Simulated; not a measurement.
in.yaml

```yaml
crystal:
  periodic: [false, false, false]
  atoms:
    - {symbol: Al, position_ang: [0.000000, 0.000000, 0.000000]}
    - {symbol: Ga, position_ang: [0.000000, 0.000000, 3.240300]}
basis:
  gaussian: {orbitals: aug-cc-pVDZ}
total_charge: 1
magnetization: {spin_polarized: false, initial_magnetization: 1}
hamiltonian: {xc: {name: B3LYP}}
correlation: {method: ccsd_t, frozen_orbitals: {Al: 0}}
output: {forces: true}
```

```sh
$ dft run in.yaml --threads 1 --pin off --events-out ev --progress --plain --max-ram 2393MiB
```

**Question.** What does the program do with this input?

**Answer.** Refused. The input was made wrong on purpose (wrong frozen-orbital counts), so the run isn't a sound calculation of what was asked.
```
Error: "frozen_orbitals" has no count for Ga
```

Timing: the CCSD(T)/aug-cc-pVDZ run behind this (2 atoms in its input) lasted 0.06 s of wall time on one thread of Arm Neoverse V2. The host was shared, so the time is rough. The program was a development build.
